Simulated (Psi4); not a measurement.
# C2H5NO (N-methylformamide): wB97M-V/cc-pVDZ

What is the vertical ionisation energy of C2H5NO (N-methylformamide) at wB97M-V/cc-pVDZ? 

The calculation is run with Psi4 1.11.

2 further runs of the same task are left out: 2 set aside as unsound or not needed.

### 1 The molecule

C2H5NO: 9 atoms, total charge 0, spin state singlet. As SMILES, `CNC=O`. The coordinates come from a PBE0-D4/def2-TZVP relaxation. This is one conformer, not always the lowest.

Bond lengths: C1–N2 1.441 Å, N2–C3 1.351 Å, C3–O4 1.209 Å, C1–H5 1.093 Å, C1–H6 1.093 Å, C1–H7 1.089 Å, N2–H8 1.005 Å, C3–H9 1.106 Å. Some angles: C1–N2–C3 122.9°, N2–C3–O4 125.5°, C1–N2–H8 119.4°, C3–N2–H8 117.6°, N2–C1–H5 111.3°, N2–C1–H6 111.3°, N2–C1–H7 107.5°, N2–C3–H9 112.0°, O4–C3–H9 122.5°, H5–C1–H6 108.9°.

### 2 A single-point energy at wB97M-V/cc-pVDZ

Input file job.py:

```python
import psi4

psi4.set_memory(1600000000)
psi4.set_num_threads(1)
psi4.core.set_output_file('c2h5no.out', False)

geom = psi4.geometry("""
0 1
C     -0.60471236     1.12608780    -1.66749433
N     -0.64005024    -0.76439422     0.29158474
C      1.24211698    -1.03349122     1.99403901
O      3.13864612     0.23772755     2.08569072
H     -0.68370291     0.26342782    -3.54210265
H     -2.18357854     2.44303793    -1.46982898
H      1.15859109     2.17110634    -1.48891521
H     -2.12254038    -1.94433921     0.42292071
H      0.86265998    -2.58646815     3.34160271
units bohr
symmetry c1
no_reorient
no_com
""")

options = {'basis': 'cc-pVDZ', 'puream': True, 'e_convergence': 1e-09, 'd_convergence': 1e-08, 'scf_type': 'pk', 'dft_radial_points': 99, 'dft_spherical_points': 590}
psi4.set_options(options)

result, w = psi4.energy("WB97M-V", return_wfn=True)
print(f'total energy {result:.8f} hartree = {result * 27.211386:.5f} eV')
```

Run with:

```console
$ python job.py
```

c2h5no.out:

```text
[...]
  Running in c1 symmetry.
[...]
  Nuclear repulsion =  122.004319122937147
[...]
  Multiplicity = 1
[...]
  Nalpha       = 16
  Nbeta        = 16
[...]
    Number of basis functions: 81
[...]
   @RKS iter   1:  -208.95940694393212   -4.37742e-01   7.45777e-03 ADIIS/DIIS
[...]
   @RKS iter  12:  -209.12466293144209   -3.55271e-12   5.09911e-09 DIIS
[...]
    Orbital Energies [Eh]
    ---------------------
    Doubly Occupied:
       1A    -19.306694     2A    -14.543725     3A    -10.451571
       4A    -10.389052     5A     -1.161073     6A     -1.049877
       7A     -0.835666     8A     -0.702746     9A     -0.652686
      10A     -0.561524    11A     -0.559333    12A     -0.513126
      13A     -0.489002    14A     -0.483391    15A     -0.351475
      16A     -0.348222
[...]
  @RKS Final Energy:  -209.12466293144209
   => Energetics <=
    Nuclear Repulsion Energy =            122.0043191229371473
    One-Electron Energy =                -525.0203363481131191
    Two-Electron Energy =                 213.7291553120917342
    DFT Exchange-Correlation Energy =     -19.9653506379639047
    Empirical Dispersion Energy =           0.0000000000000000
    VV10 Nonlocal Energy =                  0.1275496196060479
    Total Energy =                       -209.1246629314420886
[...]
 Multipole Moments:
 ------------------------------------------------------------------------------------
     Multipole            Electronic (a.u.)      Nuclear  (a.u.)        Total (a.u.)
 ------------------------------------------------------------------------------------
 L = 1.  Multiply by 2.5417464519 to convert [e a0] to [Debye]
 Dipole X            :        -22.7826330           21.4846742           -1.2979587
 Dipole Y            :          2.0712191           -2.5465949           -0.4753759
 Dipole Z            :        -18.4260977           17.9495636           -0.4765341
 Magnitude           :                                                    1.4621094
[...]
```

The script printed:

```text
total energy -209.12466293 hartree = -5690.57193 eV
```

It took 1.7 min on 1 thread of AMD EPYC 9R45 (Zen 5), shared host; peak memory 1.1 GiB.

### 3 The doublet cation at the same level

Input file run.py:

```python
import numpy as np
from ase.calculators.psi4 import Psi4
from ase import Atoms

mol = Atoms(['C', 'N', 'C', 'O', 'H', 'H', 'H', 'H', 'H'], positions=[
    [-0.320000, 0.595900, -0.882400],
    [-0.338700, -0.404500, 0.154300],
    [0.657300, -0.546900, 1.055200],
    [1.660900, 0.125800, 1.103700],
    [-0.361800, 0.139400, -1.874400],
    [-1.155500, 1.292800, -0.777800],
    [0.613100, 1.148900, -0.787900],
    [-1.123200, -1.028900, 0.223800],
    [0.456500, -1.368700, 1.768300],
])
calc = Psi4(atoms=mol, method='wb97m-v', basis='cc-pVDZ', memory='1600MB', num_threads=1, charge=1, multiplicity=2, label='psi4-calc', reference='uks')
calc.psi4.set_options({'puream': True, 'e_convergence': 1e-09, 'd_convergence': 1e-08, 'scf_type': 'pk', 'dft_radial_points': 99, 'dft_spherical_points': 590, 'maxiter': 200})
mol.calc = calc

print(f'energy: {mol.get_potential_energy():.6f} eV')
```

Run with:

```console
$ python run.py
```

psi4-calc.dat:

```text
[...]
  Running in c1 symmetry.
[...]
  Nuclear repulsion =  122.004319125453534
[...]
  Multiplicity = 2
[...]
  Nalpha       = 16
  Nbeta        = 15
[...]
    Number of basis functions: 81
[...]
   @UKS iter   1:  -208.65375884547387   -1.32094e-01   5.86260e-03 DIIS/ADIIS
[...]
   @UKS iter  20:  -208.76818495270967   -5.03064e-12   6.84425e-09 DIIS
[...]
   @S^2 Observed:                7.798544244E-01
[...]
    Orbital Energies [Eh]
    ---------------------
    Alpha Occupied:
       1A    -19.630861     2A    -14.904177     3A    -10.720561
       4A    -10.633858     5A     -1.470193     6A     -1.372352
       7A     -1.109082     8A     -1.002578     9A     -0.918455
      10A     -0.854698    11A     -0.846686    12A     -0.793496
      13A     -0.763059    14A     -0.737019    15A     -0.675834
      16A     -0.643883
    Alpha Virtual:
      17A     -0.151861    18A     -0.099666    19A     -0.038463
      20A     -0.021361    21A      0.009215    22A      0.018890
      23A      0.045469    24A      0.111387    25A      0.170144
[...]
  @UKS Final Energy:  -208.76818495270967
   => Energetics <=
    Nuclear Repulsion Energy =            122.0043191254535344
    One-Electron Energy =                -515.9665641059453947
    Two-Electron Energy =                 204.8418579100983266
    DFT Exchange-Correlation Energy =     -19.7726181983438529
    Empirical Dispersion Energy =           0.0000000000000000
    VV10 Nonlocal Energy =                  0.1248203160276911
    Total Energy =                       -208.7681849527096745
[...]
 Multipole Moments:
 ------------------------------------------------------------------------------------
     Multipole            Electronic (a.u.)      Nuclear  (a.u.)        Total (a.u.)
 ------------------------------------------------------------------------------------
 L = 1.  Multiply by 2.5417464519 to convert [e a0] to [Debye]
 Dipole X            :          1.7011970           -3.3928353           -1.6916384
 Dipole Y            :         -0.9743290            0.4024922           -0.5718368
 Dipole Z            :          2.3060157           -2.9752147           -0.6691990
 Magnitude           :                                                    1.9069517
[...]
```

The script printed:

```text
energy: -5680.871670 eV
```

Run time: 3.1 min. Hardware: 1 thread of AMD EPYC 9R45 (Zen 5), shared host; peak memory 1.1 GiB.

### 4 Results

Level: wB97M-V/cc-pVDZ.

```
                                          quantity          value
                      singlet C2H5NO: total energy  -209.12466 Eh
                     singlet C2H5NO: dipole moment         3.72 D
                       singlet C2H5NO: HOMO energy       -9.48 eV
                       singlet C2H5NO: LUMO energy        3.37 eV
                     singlet C2H5NO: HOMO–LUMO gap       12.84 eV
                      doublet cation: total energy  -208.76818 Eh
doublet cation: HOMO energy (highest over α and β)      -17.15 eV
 doublet cation: LUMO energy (lowest over α and β)       -9.89 eV
                              doublet cation: ⟨S²⟩          0.780
vertical ionisation energy (to the doublet cation)       9.700 eV
```

What this shows: The vertical ionisation energy comes to 9.70 eV (224 kcal/mol). The negative HOMO energy of the first species, 9.48 eV, lies 0.22 eV below that difference.
